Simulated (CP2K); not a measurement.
# Si3H7 (SMILES [SiH3][SiH][SiH3]) at PM3

What is the vertical doublet–quartet gap of Si3H7 at PM3? 

The results are computed with CP2K 2026.2.

5 further runs of the same task are left out: 5 set aside as unsound or not needed. Runs told in other sessions of the task aren't counted.

## Step 1: The system as given

The species is Si3H7 (10 atoms), meant as a doublet with charge 0. SMILES: `[SiH3][SiH][SiH3]`. Geometry: relaxed at PBE0-D4/def2-TZVP.

Bond lengths: Si1–Si2 2.324 Å, Si2–Si3 2.324 Å, Si1–H4 1.487 Å, Si1–H5 1.487 Å, Si1–H6 1.490 Å, Si2–H7 1.491 Å, Si3–H8 1.487 Å, Si3–H9 1.490 Å, Si3–H10 1.487 Å. Some angles: Si1–Si2–Si3 117.3°, Si1–Si2–H7 113.2°, Si3–Si2–H7 113.2°, Si2–Si1–H4 108.6°, Si2–Si1–H5 110.1°, Si2–Si1–H6 112.2°, Si2–Si3–H8 108.6°, Si2–Si3–H9 112.2°, Si2–Si3–H10 110.1°, H4–Si1–H5 109.1°.

## Step 2: A single-point energy at PM3

job.inp

```
&GLOBAL
  PROJECT job
  RUN_TYPE ENERGY
  PRINT_LEVEL MEDIUM
&END GLOBAL
&FORCE_EVAL
  METHOD QUICKSTEP
  &DFT
    MULTIPLICITY 2
    SPIN_POLARIZED T
    &QS
      METHOD PM3
      EPS_DEFAULT 1.0E-10
      &SE
        &COULOMB
          CUTOFF [angstrom] 50
          RC_RANGE [angstrom] 0
        &END COULOMB
        &EXCHANGE
          CUTOFF [angstrom] 50
          RC_RANGE [angstrom] 0
        &END EXCHANGE
      &END SE
    &END QS
    # isolated system
    &POISSON
      PERIODIC NONE
      POISSON_SOLVER ANALYTIC
    &END POISSON
    # self-consistent field
    &SCF
      SCF_GUESS ATOMIC
      EPS_SCF 1.0E-07
      MAX_SCF 100
      ADDED_MOS 2
      &DIAGONALIZATION
        ALGORITHM STANDARD
      &END DIAGONALIZATION
      &MIXING
        METHOD DIRECT_P_MIXING
        ALPHA 0.4
      &END MIXING
    &END SCF
    &PRINT
      &MOMENTS
        PERIODIC F
        REFERENCE COM
        MAX_MOMENT 1
      &END MOMENTS
      &MO ON
        ENERGIES T
        OCCUPATION_NUMBERS T
        NDIGITS 6
        &EACH
          QS_SCF 0
        &END EACH
        ADD_LAST NUMERIC
      &END MO
      &HIRSHFELD OFF
      &END HIRSHFELD
    &END PRINT
  &END DFT
  # atoms, cell and kinds
  &SUBSYS
    # box in angstrom
    &CELL
      ABC 20.6 20 21.1
      PERIODIC NONE
    &END CELL
    &COORD
      Si     9.064800    10.700700     9.452650
      Si    11.111100     9.714200     9.942250
      Si    11.392100     8.842500    12.077950
      H      7.979800     9.780600     9.884750
      H      8.948000    10.935600     7.988850
      H      8.886200    12.003700    10.152950
      H     12.277500    10.518000     9.477250
      H     10.213600     7.996300    12.403150
      H     11.506700     9.909900    13.111150
      H     12.620200     8.005500    12.130650
    &END COORD
  &END SUBSYS
&END FORCE_EVAL
```

Run with:

```console
OMP_NUM_THREADS=1 cp2k.psmp -i job.inp > job.out 2>&1
```

Output, shortened:

```text
CP2K| version string:                                       CP2K version 2026.2
[...]
 GLOBAL| Method name                                                        CP2K
[...]
 GLOBAL| Run type                                                         ENERGY
[...]
                             - Atoms:                                         10
[...]
                             - Spherical basis functions:                     19
[...]
 Number of electrons:                                                         10
[...]
     1 P_Mix/Diag. 0.40E+00    0.0     0.41647020        -8.4075294254 -8.41E+00
[...]
    36 DIIS/Diag.  0.79E-07    0.0     0.00000010       -11.8609275776 -8.88E-14
  *** SCF run converged in    36 steps ***
  Core-core repulsion energy [eV]:                            625.02682865273641
  Core Hamiltonian energy [eV]:                              -428.06133593208921
  Two-electron integral energy [eV]:                        -1039.43549185660299
  Electronic energy [eV]:                                    -947.77908186039087
  Total energy [eV]:                                         -322.75225320765429
  Atomic reference energy [eV]:                               324.79408831883501
  Heat of formation [kcal/mol]:                                47.08583997683547
[...]
 SE_DIPOLE| Moment [Debye]          0.05411081      -0.41637161      -0.34238939
 SE_DIPOLE| Derivative [a.u.]       0.00000000       0.00000000       0.00000000
 ENERGY| Total FORCE_EVAL ( QS ) energy [hartree]            -11.860927577554662
[...]
```

Wall time 0.34 s (1 thread of Arm Neoverse V1, shared host); peak memory 0.14 GiB.

## Step 3: The quartet, same level

molecule.inp

```
&GLOBAL
  PROJECT_NAME molecule
  RUN_TYPE ENERGY
  PRINT_LEVEL MEDIUM
&END GLOBAL

&FORCE_EVAL
  METHOD QUICKSTEP
  &DFT
    CHARGE 0
    MULTIPLICITY 4
    UKS T
    ! Quickstep
    &QS
      METHOD PM3
      EPS_DEFAULT 1.0E-10
      &SE
        &COULOMB
          CUTOFF [angstrom] 50
          RC_RANGE [angstrom] 0
        &END COULOMB
        &EXCHANGE
          CUTOFF [angstrom] 50
          RC_RANGE [angstrom] 0
        &END EXCHANGE
      &END SE
    &END QS
    ! cluster boundary conditions
    &POISSON
      PERIODIC NONE
      POISSON_SOLVER ANALYTIC
    &END POISSON
    ! SCF settings
    &SCF
      SCF_GUESS ATOMIC
      EPS_SCF 1.0E-07
      MAX_SCF 100
      ADDED_MOS 2
      &DIAGONALIZATION
        ALGORITHM STANDARD
      &END DIAGONALIZATION
      &MIXING
        METHOD DIRECT_P_MIXING
        ALPHA 0.4
      &END MIXING
    &END SCF
    &PRINT
      &MOMENTS
        PERIODIC F
        REFERENCE COM
        MAX_MOMENT 1
      &END MOMENTS
      &MO ON
        ENERGIES T
        OCCUPATION_NUMBERS T
        NDIGITS 6
        &EACH
          QS_SCF 0
        &END EACH
        ADD_LAST NUMERIC
      &END MO
      &HIRSHFELD OFF
      &END HIRSHFELD
    &END PRINT
  &END DFT
  ! atoms, cell and kinds
  &SUBSYS
    &CELL
      ABC [angstrom] 20.6 20 21.1
      PERIODIC NONE
    &END CELL
    &COORD
      Si     9.064800    10.700700     9.452650
      Si    11.111100     9.714200     9.942250
      Si    11.392100     8.842500    12.077950
      H      7.979800     9.780600     9.884750
      H      8.948000    10.935600     7.988850
      H      8.886200    12.003700    10.152950
      H     12.277500    10.518000     9.477250
      H     10.213600     7.996300    12.403150
      H     11.506700     9.909900    13.111150
      H     12.620200     8.005500    12.130650
    &END COORD
  &END SUBSYS
&END FORCE_EVAL
```

Run with:

```console
OMP_NUM_THREADS=1 cp2k.psmp -i molecule.inp -o molecule.out
```

Output, shortened:

```text
CP2K| version string:                                       CP2K version 2026.2
[...]
 GLOBAL| Method name                                                        CP2K
[...]
 GLOBAL| Run type                                                         ENERGY
[...]
                             - Atoms:                                         10
[...]
                             - Spherical basis functions:                     19
[...]
 Number of electrons:                                                         11
[...]
     1 P_Mix/Diag. 0.40E+00    0.0     0.42338622        -8.4075294254 -8.41E+00
[...]
    61 DIIS/Diag.  0.79E-07    0.0     0.00000009       -11.7546810292 -1.10E-13
  *** SCF run converged in    61 steps ***
  Core-core repulsion energy [eV]:                            625.02682865273641
  Core Hamiltonian energy [eV]:                              -425.83166096460616
  Two-electron integral energy [eV]:                        -1038.11261057126467
  Electronic energy [eV]:                                    -944.88796625023849
  Total energy [eV]:                                         -319.86113759750202
  Atomic reference energy [eV]:                               324.79408831883501
  Heat of formation [kcal/mol]:                               113.75655507460978
[...]
 SE_DIPOLE| Moment [Debye]          0.08870139       0.03550382      -0.05331076
 SE_DIPOLE| Derivative [a.u.]       0.00000000       0.00000000       0.00000000
 ENERGY| Total FORCE_EVAL ( QS ) energy [hartree]            -11.754681029220603
[...]
```

Run time: 0.38 s. Hardware: 1 thread of Arm Neoverse V1, shared host; peak memory 0.14 GiB.

## Step 4: Outcome

Level: PM3.

| quantity | value |
| --- | --- |
| doublet: total energy | -11.86093 Eh |
| doublet: dipole moment | 0.54 D |
| doublet: HOMO energy (highest over α and β) | -8.08 eV |
| doublet: LUMO energy (lowest over α and β) | -1.95 eV |
| doublet: heat of formation | 47.1 kcal/mol |
| quartet: total energy | -11.75468 Eh |
| quartet: dipole moment | 0.11 D |
| quartet: HOMO energy (highest over α and β) | -6.72 eV |
| quartet: LUMO energy (lowest over α and β) | -4.66 eV |
| quartet: heat of formation | 113.8 kcal/mol |
| vertical energy of the quartet above the doublet | 2.891 eV |

What this shows: At this shape the quartet lies 2.89 eV (67 kcal/mol) above the doublet.
